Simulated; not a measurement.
Program: an electronic-structure code.

Input:

```yaml
crystal:
  periodic: [false, false, false]
  atoms:
    - { symbol: Mg, position_ang: [-1.33378, -0.04472, -0.41013] }
    - { symbol: C, position_ang: [0.29135, -1.3716, -0.15273] }
    - { symbol: Si, position_ang: [1.34556, -0.13267, 0.38445] }
    - { symbol: H, position_ang: [-2.73964, 0.7965, -0.69156] }
    - { symbol: H, position_ang: [2.43651, 0.7525, 0.86997] }
basis:
  gaussian: { orbitals: def2-SVP }
hamiltonian:
  xc: b3lyp
  dispersion: d4
neb:
  order_check: false
  images: 5
  f_tol: 0.05
  max_iterations: 8
  final_atoms:
    - { symbol: Mg, position_ang: [-1.33378, -0.04472, -0.41013] }
    - { symbol: C, position_ang: [0.29135, -1.3716, -0.15273] }
    - { symbol: Si, position_ang: [1.34556, -0.13267, 0.38445] }
    - { symbol: H, position_ang: [-2.73964, 0.7965, -0.69156] }
  initial_path: idpp
```

Run as:

```bash
$ dft run input.yaml --threads 1 --pin off --max-ram 2048MiB --backend cpu --events-out ev --progress --plain --runs-dir out
```

Task: What happens when this is run?

Result: The input was rejected before any iteration.

```
Error: invalid value for `neb.final_atoms`: lists 4 atoms but crystal.atoms has 5 — the final endpoint must contain the same atoms in the same order
```

Timing: the B3LYP-D4/def2-SVP path search behind this (5 atoms in its input) lasted 0.03 s of wall time on one thread of Arm Neoverse V1. The host was shared, so the time is rough. The program was a development build.
